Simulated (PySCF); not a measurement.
**One shape, several levels: doublet [SiF2]+**

Wanted: a comparison of 6 runs (U-r2SCAN/STO-6G, UB2PLYP/STO-6G, UM06-2X/STO-6G, UPBE/STO-6G, UPBE0/STO-6G, UCISD/STO-6G) of doublet [SiF2]+. 

The results are computed with PySCF 2.14.0.

8 further runs of the same task are left out: 8 set aside as unsound or not needed.

## 1. The system as given

[SiF2]+ has 3 atoms, charge +1, and is taken as a doublet. As SMILES of the parent species, `F[Si]F`. The shape is that of a PBE0-D4/def2-TZVP optimisation. That shape belongs to the parent species and isn't relaxed for this state.

Bond lengths: F1–Si2 1.602 Å, Si2–F3 1.602 Å. Angles: F1–Si2–F3 100.6°.

## 2. The energy at U-r2SCAN/STO-6G (run 1)

run.py reads:

```python
from pyscf import gto, dft

mol = gto.M(
    atom='''
F      0.314261     2.356111     0.433503
Si    -1.124198    -0.087683    -0.623799
F      0.809937    -2.268427     0.190295
''',
    verbose=3,
    spin=1,
    charge=1,
    max_memory=1860,
    basis='sto-6g',
    unit='bohr',
)

myscf = dft.UKS(mol)
myscf.xc = 'r2scan'
myscf.conv_tol = 1e-10
myscf.grids.level = 5
myscf.kernel()
if not myscf.converged:
    myscf = myscf.newton().run(myscf.mo_coeff, myscf.mo_occ)

e_final = myscf.e_tot
print('E(%s) = %.9f' % ('R2SCAN', e_final))
```

Run with:

```bash
$ OMP_NUM_THREADS=1 python run.py
```

Output:

```text
WARN: HOMO -0.262239861948521 >= LUMO -0.26223986194852

converged SCF energy = -486.772992254698  <S^2> = 0.75341142  2S+1 = 2.0034085
E(R2SCAN) = -486.772992255
```

Run time: 4.5 s. Hardware: 1 thread of Intel Xeon 6975P-C (Granite Rapids), shared host; peak memory 0.21 GiB.

## 3. A single-point energy at UB2PLYP/STO-6G (run 2)

calc.py reads:

```python
from pyscf import gto, dft, mp

mol = gto.Mole()
mol.atom = '''
F      0.314261     2.356111     0.433503
Si    -1.124198    -0.087683    -0.623799
F      0.809937    -2.268427     0.190295
'''
mol.unit = 'bohr'
mol.verbose = 4
mol.max_memory = 1860
mol.basis = 'sto-6g'
mol.charge = 1
mol.spin = 1
mol.build()

mf = dft.UKS(mol, xc='0.53*HF + 0.47*B88, 0.73*LYP')
mf.grids.level = 5
mf.conv_tol = 1e-10
mf.kernel()
if not mf.converged:
    mf = mf.newton().run(mf.mo_coeff, mf.mo_occ)

pt = mp.MP2(mf, frozen=7).run()
e_tot = mf.e_tot + 0.27 * pt.e_corr
print('PT2 part  %.8f' % (0.27 * pt.e_corr))
print('E(%s) = %.9f' % ('B2PLYP', e_tot))
```

Run with:

```bash
$ OMP_NUM_THREADS=1 python calc.py
```

Output:

```text
PySCF version 2.14.0

[INPUT] num. atoms = 3
[INPUT] num. electrons = 31
[INPUT] charge = 1
[INPUT] spin (= nelec alpha-beta = 2S) = 1
[INPUT] symmetry False subgroup None
[INPUT] Mole.unit = bohr
[INPUT] Symbol           X                Y                Z      unit          X                Y                Z       unit  Magmom
[INPUT]  1 F      0.166299759481   1.246800247598   0.229399908465 AA    0.314261000000   2.356111000000   0.433503000000 Bohr   0.0
[INPUT]  2 Si    -0.594899962162  -0.046399845385  -0.330100214995 AA   -1.124198000000  -0.087683000000  -0.623799000000 Bohr   0.0
[INPUT]  3 F      0.428600202681  -1.200399873036   0.100699777352 AA    0.809937000000  -2.268427000000   0.190295000000 Bohr   0.0

[... 92 lines left out ...]
converged SCF energy = -486.438463488783  <S^2> = 0.76364447  2S+1 = 2.0135982
[... 1 line left out ...]
******** <class 'pyscf.mp.ump2.UMP2'> ********
nocc = (np.int64(9), np.int64(8)), nmo = (12, 12)
frozen orbitals 7
E(UMP2) = -486.580221941286  E_corr = -0.141758452503295
E(SCS-UMP2) = -486.574896147254  E_corr = -0.136432658471282
E_corr(same-spin) = -0.0388586359992364
E_corr(oppo-spin) = -0.102899816504058
PT2 part  -0.03827478
E(B2PLYP) = -486.476738271
```

Wall time 3.6 s (1 thread of Intel Xeon 6975P-C (Granite Rapids), shared host); peak memory 0.2 GiB.

## 4. The energy at UM06-2X/STO-6G (run 3)

calc.py reads:

```python
from pyscf import gto, dft

mol = gto.M(
    atom='''
F      0.166300     1.246800     0.229400
Si    -0.594900    -0.046400    -0.330100
F      0.428600    -1.200400     0.100700
''',
    charge=1,
    verbose=4,
    max_memory=1860,
    spin=1,
    basis='sto-6g',
)

mf = dft.UKS(mol)
mf.xc = 'm06-2x'
mf.grids.level = 5
mf.conv_tol = 1e-10
mf.kernel()
if not mf.converged:
    mf = mf.newton().run(mf.mo_coeff, mf.mo_occ)

e_final = mf.e_tot
print('Final energy', e_final)
```

Run with:

```bash
$ OMP_NUM_THREADS=1 python calc.py
```

Output:

```text
PySCF version 2.14.0

[INPUT] num. atoms = 3
[INPUT] num. electrons = 31
[INPUT] charge = 1
[INPUT] spin (= nelec alpha-beta = 2S) = 1
[INPUT] symmetry False subgroup None
[INPUT] Mole.unit = angstrom
[INPUT] Symbol           X                Y                Z      unit          X                Y                Z       unit  Magmom
[INPUT]  1 F      0.166300000000   1.246800000000   0.229400000000 AA    0.314261454515   2.356110532108   0.433503172975 Bohr   0.0
[INPUT]  2 Si    -0.594900000000  -0.046400000000  -0.330100000000 AA   -1.124198071504  -0.087683292180  -0.623798593719 Bohr   0.0
[INPUT]  3 F      0.428600000000  -1.200400000000   0.100700000000 AA    0.809936616989  -2.268427239928   0.190295420744 Bohr   0.0

[... 42 lines left out ...]
WARN: HOMO -0.280026779533738 >= LUMO -0.28002677953374
[... 50 lines left out ...]
converged SCF energy = -486.729609034767  <S^2> = 0.75727492  2S+1 = 2.0072617
Final energy -486.7296090347667
```

Run time: 4.8 s. Hardware: 1 thread of Intel Xeon 6975P-C (Granite Rapids), shared host; peak memory 0.21 GiB.

Runs 4 to 5 aren't shown in full; the table further down has their settings and results.

## 5. A single-point energy at UCISD/STO-6G (run 6)

geometry.xyz reads:

```xyz
3

F      0.166300     1.246800     0.229400
Si    -0.594900    -0.046400    -0.330100
F      0.428600    -1.200400     0.100700
```

job.py reads:

```python
from pyscf import gto, scf, ci

mol = gto.Mole()
mol.atom = 'geometry.xyz'
mol.basis = 'sto-6g'
mol.spin = 1
mol.max_memory = 1860
mol.charge = 1
mol.verbose = 3
mol.build()

mf = scf.UHF(mol)
mf.conv_tol = 1e-10
mf.kernel()
if not mf.converged:
    mf = mf.newton().run(mf.mo_coeff, mf.mo_occ)

cisd = ci.CISD(mf, frozen=7)
cisd.kernel()
etot = cisd.e_tot
print('Final energy', etot)
```

Run with:

```bash
$ OMP_NUM_THREADS=1 python job.py
```

Output:

```text
converged SCF energy = -485.573697360624  <S^2> = 0.77946917  2S+1 = 2.0292552
E(UCISD) = -485.6717508007744  E_corr = -0.09805344014993214
Final energy -485.67175080077436
```

It took 0.54 s on 1 thread of Intel Xeon 6975P-C (Granite Rapids), shared host; peak memory 0.1 GiB.

## 6. The series

```csv
run,level,frozen core orbitals,integration grid,energy (Eh),HOMO energy (eV),LUMO energy (eV),⟨S²⟩,wall time
1,U-r2SCAN/STO-6G,–,5,-486.772992,-13.47,-11.68,0.753,4.5 s
2,UB2PLYP/STO-6G,7,5,-486.476738,-16.15,-9.26,0.764,3.6 s
3,UM06-2X/STO-6G,–,5,-486.729609,-15.94,-9.76,0.757,4.8 s
4,UPBE/STO-6G,–,5,-486.489625,-12.97,-11.75,0.752,3.3 s
5,UPBE0/STO-6G,–,5,-486.538899,-14.67,-10.80,0.756,3.3 s
6,UCISD/STO-6G,7,–,-485.671751,-18.75,-6.35,0.779,0.54 s
```

## 7. Outcome

```
                                                         quantity          value
                                              run 6: total energy  -485.67175 Eh
run 6: HOMO energy (Hartree–Fock orbitals) (highest over α and β)      -18.75 eV
 run 6: LUMO energy (Hartree–Fock orbitals) (lowest over α and β)       -6.35 eV
               run 6: correlation energy (7 core orbitals frozen)      -98.1 mEh
                         run 6: ⟨S²⟩ of the reference determinant          0.779
```

Totals of different functionals can't be ranked against each other. In runs 1, 2, 3, 4, 5, 6 the basis is minimal, so the values are rough. All runs together took 20 s, the longest 4.8 s.
